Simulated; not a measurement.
Reactions of C2H3NO, SMILES `OC1=CN1`.

Isolated molecules relaxed with PBE0-D4/def2-TZVP; ΔE leaves out vibrations. CCSD(T)/CBS adds triple-zeta CCSD(T) − MP2 to the extrapolated MP2 energy (def2 sets, frozen cores). This one scheme is used for every species, atoms too. Functionals use def2-TZVPP. No spin–orbit coupling; open shells (•) take unrestricted orbitals. Spin–orbit coupling would lower the free atoms: a little for C, O. Each species was taken in one conformer, which may not be the lowest.

| reaction | CCSD(T)/CBS(def2) (kJ/mol) |
| --- | --- |
| `OC1=CN1` + H₂ → `C1=CN1` + H₂O | -83 |
| `OC1=CN1` → 2 C• + 3 H• + N• + O• | 2668 |
| `OC1=CN1` → `C1=NCO1` | ? |
| `OC1=CN1` + NH₃ → `NC1=CN1` + H₂O | -31 |

Task: Fill in the missing values. (Estimate.)

Result: the program gave: `OC1=CN1` → `C1=NCO1`: -191.2 kJ/mol.

Largest T1 diagnostic: 0.015, for `C1=NCO1`.

Wall-clock times of runs on species here: PBE0-D4/def2-TZVP vibrational analysis (7 runs), 0.15 to 77 s each. They ran on 2 threads of various AMD EPYC and Arm Neoverse processors (where recorded). Some shared hosts; development build.
